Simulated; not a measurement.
The input, for the program:

```yaml
crystal:
  periodic: [false, false, false]
  atoms:
    - {symbol: N, position_ang: [0.000000, 0.000000, -0.065367]}
    - {symbol: Li, position_ang: [0.000000, 0.000000, -2.175267]}
    - {symbol: H, position_ang: [0.000000, 0.000000, 2.240633]}
basis:
  gaussian: {orbitals: 6-31G}
magnetization: {spin_polarized: false, initial_magnetization: 3}
correlation: {method: fic_mrcisd_q, electrons: outside_noble_gas}
accuracy: high
```

```sh
$ dft run in.yaml --threads 1 --pin off --events-out ev --progress --plain --max-ram 2393MiB
```

Task: What does the program do with this input?

Result: Refused. The input was made wrong on purpose (method needs an active space), so the run isn't a sound calculation of what was asked.
```
Error: this correlation method needs an active space: name one as the reference
```

The CCSD(T)/6-31G run behind this (3 atoms in its input) lasted 0.03 s of wall time on one thread of Arm Neoverse V2. The host was shared, so the time is rough. The program was a development build.
